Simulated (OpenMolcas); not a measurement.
**One shape, several levels: triplet BCl**

Aim: a comparison of 3 runs (USVWN5/STO-3G, ROMP2/STO-3G, ROCCSD(T)/STO-3G) of triplet BCl. 

The results are computed with OpenMolcas 26.06.

## (1) The molecule

BCl: 2 atoms, total charge 0, spin state triplet. As SMILES of the parent species, `[B]Cl`. The coordinates come from a PBE0-D4/def2-TZVP relaxation. That shape belongs to the parent species and isn't relaxed for this state.

Bond lengths: B1–Cl2 1.718 Å.

## (2) The energy at USVWN5/STO-3G (run 1)

File job.input:

```
* BCl Kohn-Sham DFT

&gateway
  baslib
  $CurrDir
  coord
  2
  angstrom
  B        0.000000       0.000000      -0.069660
  Cl       0.000000       0.000000       1.648190
  basis
  STO-3G
  group
  NoSym

&seward
  gridinput
  Grid=UltraFine
  End of Grid

&scf
  uhf
  spin
  3
  ksdft
  SVWN5
  thresholds
  1e-10 1e-07 1e-07 1e-05
  prorbitals
  1 1
```

The basis set STO-3G is read from a file made from the Basis Set Exchange's data (not shown).

Started as:

```bash
$ export MOLCAS_MEM=1860
$ pymolcas job.input > job.log
```

Standard output:

```text
--- Start Module: gateway ---
[...]
--- Stop Module: gateway /rc=_RC_ALL_IS_WELL_ ---
--- Start Module: seward ---
[...]
      Basis functions           14
--- Stop Module: seward /rc=_RC_ALL_IS_WELL_ ---
--- Start Module: scf ---
[...]
       Convergence after  27 Iterations
[...]
::    Total KS-DFT energy                            -477.7148689429
[...]
      Total spin, S                                     1.0030583834
[...]
      Total electronic charge=   22.000000
      Total            charge=   -0.000000
[...]
      Dipole Moment (debye):
      Origin of the operator (angstrom)=    0.0000    0.0000    1.2369
                   X=  1.3445E-16               Y= -1.2593E-15               Z= -1.1048E+00           Total=  1.1048E+00
      Quadrupole Moment (debye*angstrom):
[...]
--- Stop Module: scf /rc=_RC_ALL_IS_WELL_ ---
[...]
```

Run time: 4.8 s. Hardware: 1 thread of Arm Neoverse V1, shared host; peak memory 0.37 GiB.

## (3) The energy at ROMP2/STO-3G (run 2)

File job.input:

```
&GATEWAY
 BasLib
 $CurrDir
 Coord
 2
 angstrom
 B        0.000000       0.000000      -0.069660
 Cl       0.000000       0.000000       1.648190
 Basis
 STO-3G
 Group
 NoSym

&SEWARD

&SCF
 UHF
 Spin
 3
 Thresholds
 1e-10 1e-07 1e-07 1e-05
 PrOrbitals
 1 1

&RASSCF
 FileOrb
 $Project.UnaOrb
 Spin
 3
 Nactel
 2 0 0
 Inactive
 10
 Ras2
 2
 OutOrbitals
 Canonical
 OrbListing
 Nothing

&CASPT2
 IPEA
 0.0
 Frozen
 6
```

The basis set STO-3G is read from a file made from the Basis Set Exchange's data (not shown).

Started as:

```bash
$ export MOLCAS_MEM=1860
$ pymolcas job.input > job.log
```

Standard output:

```text
--- Start Module: gateway ---
[...]
--- Stop Module: gateway /rc=_RC_ALL_IS_WELL_ ---
[...]
      Basis functions           14
[...]
       Convergence after  21 Iterations
[...]
::    Total SCF energy                               -478.8109329900
[...]
      Total spin, S                                     1.0018021916
[...]
--- Start Module: rasscf ---
[...]
      Number of active orbitals                  2
[...]
      Spin quantum number                      1.0
[...]
      Active orbitals                            2
[...]
      Number of CSFs                             1
[...]
      Number of root(s) required                 1
[...]
      Convergence after  8 iterations
[...]
      printout of CI-coefficients larger than  0.05 for root  1
      energy=    -478.810011
      conf/sym  11     Coeff  Weight
             1  uu   1.00000 1.00000
      Natural orbitals and occupation numbers for root  1
      sym 1:   1.000000   1.000000
      ************************************************************************************************************************
      *                                                    Final results                                                     *
[...]
::    RASSCF root number  1 Total energy:   -478.81001078
[...]
      Total electronic charge=   22.000000
      Total            charge=   -0.000000
[...]
      Dipole Moment (debye):
      Origin of the operator (angstrom)=    0.0000    0.0000    1.2369
                   X= -3.1651E-14               Y= -1.4954E-13               Z= -1.9776E+00           Total=  1.9776E+00
      Quadrupole Moment (debye*angstrom):
[...]
--- Stop Module: rasscf /rc=_RC_ALL_IS_WELL_ ---
--- Start Module: caspt2 ---
[...]
 ###    WARNING: User changed nr of frozen orbitals.                         ###
 ###############################################################################
[...]
      E2 (Variational):          -0.0199779844
      Total energy:            -478.8299887596
[...]
      Reference weight:           0.98723
[...]
::    CASPT2 Root  1     Total energy:   -478.82998876
[...]
--- Stop Module: caspt2 /rc=_RC_ALL_IS_WELL_ ---
[...]
```

Run time: 2.6 s. Hardware: 1 thread of Arm Neoverse V1, shared host; peak memory 0.37 GiB.

## (4) A single-point energy at ROCCSD(T)/STO-3G (run 3)

File job.input:

```
>>> EXPORT MOLCAS_PRINT=2
&GATEWAY
BasLib = $CurrDir
Coord
2
angstrom
B        0.000000       0.000000      -0.069660
Cl       0.000000       0.000000       1.648190
Basis = STO-3G
Group = NoSym
&SEWARD
&SCF
UHF
Spin = 3
Thresholds = 1e-10 1e-07 1e-07 1e-05
PrOrbitals = 1 1
&RASSCF
FileOrb = $Project.UnaOrb
Spin = 3
Nactel = 2 0 0
Inactive = 10
Ras2 = 2
OutOrbitals = Canonical
OrbListing = Nothing
&MOTRA
JobIph
Frozen = 6
&CCSDT
CCT
Triples = 3
Iterations = 80
Accuracy = 1e-08
Extrapolation = 5 4
```

The basis set STO-3G is read from a file made from the Basis Set Exchange's data (not shown).

Started as:

```bash
$ export MOLCAS_MEM=1860
$ pymolcas job.input > job.log
```

Standard output:

```text
--- Start Module: gateway ---
[...]
--- Stop Module: gateway /rc=_RC_ALL_IS_WELL_ ---
[...]
      Basis functions           14
[...]
       Convergence after  21 Iterations
[...]
::    Total SCF energy                               -478.8109329900
[...]
      Total spin, S                                     1.0018021916
[...]
      Number of active orbitals                  2
[...]
      Spin quantum number                      1.0
[...]
      Active orbitals                            2
[...]
      Number of CSFs                             1
[...]
      Number of root(s) required                 1
[...]
      Convergence after  8 iterations
[...]
      printout of CI-coefficients larger than  0.05 for root  1
      energy=    -478.810011
      conf/sym  11     Coeff  Weight
             1  uu   1.00000 1.00000
      Natural orbitals and occupation numbers for root  1
      sym 1:   1.000000   1.000000
      ************************************************************************************************************************
      *                                                    Final results                                                     *
[...]
::    RASSCF root number  1 Total energy:   -478.81001078
[...]
      Total electronic charge=   22.000000
      Total            charge=   -0.000000
[...]
      Dipole Moment (debye):
      Origin of the operator (angstrom)=    0.0000    0.0000    1.2369
                   X= -3.1651E-14               Y= -1.4954E-13               Z= -1.9776E+00           Total=  1.9776E+00
      Quadrupole Moment (debye*angstrom):
[...]
--- Start Module: motra ---
[...]
      *** WARNING: Default frozen orbitals is overwritten by user input.
      *** Default values:   6
[...]
--- Stop Module: motra /rc=_RC_ALL_IS_WELL_ ---
--- Start Module: ccsdt ---
[...]
      Convergence after                    16  Iterations
      Total energy (diff) :    -478.83602245       0.00000000
[...]
 METHOD                       : CCSD+T(CCSD)+<T3(1)WT1>+<T3(1)UT2> = CCSD(T)
[...]
       CCSD     =      -478.8360224515369
[...]
--- Stop Module: ccsdt /rc=_RC_ALL_IS_WELL_ ---
[...]
```

Run time: 2.6 s. Hardware: 1 thread of Arm Neoverse V1, shared host; peak memory 0.37 GiB.

## (5) Overview of the runs

| run | level | integration grid | frozen core orbitals | energy (Eh) | wall time |
| --- | --- | --- | --- | --- | --- |
| 1 | USVWN5/STO-3G | UltraFine | – | -477.714869 | 4.8 s |
| 2 | ROMP2/STO-3G | – | 6 | -478.829989 | 2.6 s |
| 3 | ROCCSD(T)/STO-3G | – | 6 | -478.837237 | 2.6 s |

## (6) Summary of results

```
             quantity          value
  run 3: total energy  -478.83724 Eh
run 3: (T) correction      -1.21 mEh
```

In runs 1, 2, 3 the basis is minimal, so the values are rough. All runs together took 10 s, the longest 4.8 s.
